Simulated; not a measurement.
Reaction: C2H3B (SMILES BC#C) → BH2 (SMILES [BH2], doublet) + C2H (SMILES C#[C], doublet) (the B-C bond breaks)
Each species at its own B3LYP-D3(BJ)/def2-TZVP minimum.

Total energies in hartree. Radicals and triplets start from unrestricted determinants; spin-orbit coupling is neglected. Correlated methods leave the cores frozen. No relativity. The UHF reference of C2H ([C]#C, doublet) is spin-contaminated (<S^2> up to 0.36 over the pure value in the sets run).

| species | HF/cc-pVTZ | CCSD(T)/cc-pVTZ | HF/cc-pVQZ | CCSD(T)/cc-pVQZ | CCSDT(Q)/cc-pVTZ |
|---|---|---|---|---|---|
| 1: C2H3B (SMILES BC#C) | -102.12497 | -102.56758 | -102.13150 | -102.59558 | -102.56944 |
| 2: BH2 (SMILES [BH2], doublet) | -25.76030 | -25.86304 | -25.76199 | -25.86898 | -25.86351 |
| 3: C2H (SMILES [C]#C, doublet) | -76.17745 | -76.46716 | -76.18236 | -76.48720 | -76.46970 |

**Question.** Work out the bond dissociation energy (electronic) in kJ/mol: take Hartree-Fock from cc-pVQZ, extrapolate the CCSD(T) correlation energy as X^-3 (X = 3, 4), and add CCSDT(Q) - CCSD(T) in cc-pVTZ. 1 hartree = 2625.5 kJ/mol.

**Answer.** 
Species 1: correlation (64·(-0.46408) - 27·(-0.44261))/37 = -0.47975; step -0.00186; E1 = -102.13150 + (-0.47975) + (-0.00186) = -102.61311
Species 2: correlation (64·(-0.10699) - 27·(-0.10274))/37 = -0.11009; step -0.00047; E2 = -25.76199 + (-0.11009) + (-0.00047) = -25.87255
Species 3: correlation (64·(-0.30484) - 27·(-0.28971))/37 = -0.31588; step -0.00254; E3 = -76.18236 + (-0.31588) + (-0.00254) = -76.50078
-1·E1 +1·E2 +1·E3 = 0.23978 hartree = 629.5 kJ/mol.
